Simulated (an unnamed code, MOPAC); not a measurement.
System: CHO, net charge 0, doublet state. SMILES: [CH]=O
Coordinates optimised at B3LYP-D3(BJ)/def2-TZVP (unnamed code):
```
C
O 1 1.1718
H 1 1.1249 2 124.43
```
Charge 0, spin multiplicity 2.

Wanted: vertical ionisation energy to the singlet, in eV. Terms: UHF or UKS for open shells; no dispersion term unless named; non-relativistic; each state is the SCF solution reached for its charge and spin; 6-31G* and kin with 6d, 5d where marked; no spin-orbit coupling. First-principles rows: single points at B3LYP-D3(BJ) geometries (unnamed code). Semi-empirical rows: differences of heats of formation at the shared geometry for vertical values.

| species | coefficient | E at HF/6-31G* (unnamed code), Eh | E at B3LYP/def2-TZVPD (unnamed code), Eh | heat of formation at AM1 (MOPAC), kcal/mol |
|---|---|---|---|---|
| charge 1, singlet | +1 | -112.89969 | -113.54784 | 217.98 |
| charge 0, doublet | -1 | -113.24701 | -113.90485 | 2.15 |

Measured values: CCCBDB table in ASE; they hold spin-orbit and core effects.  Value to compare with, the measured value: 9.31 eV. 1 Eh = 27.2114 eV and 1 eV = 23.0605 kcal/mol.

Problem. Compute it at each level from the table, and compare with the measured value.

Solution. 
- HF/6-31G*: the sum of coefficient times E is 0.34732 Eh, or 9.451 eV. Result: 9.45 eV. Its error against the measured value is 0.14 eV.
- B3LYP/def2-TZVPD: the sum of coefficient times E is 0.35701 Eh, or 9.715 eV. Result: 9.71 eV. Its error against the measured value is 0.40 eV.
- AM1: the sum of coefficient times heat of formation is 215.83 kcal/mol, or 9.36 eV. Its error against the measured value is 0.05 eV.
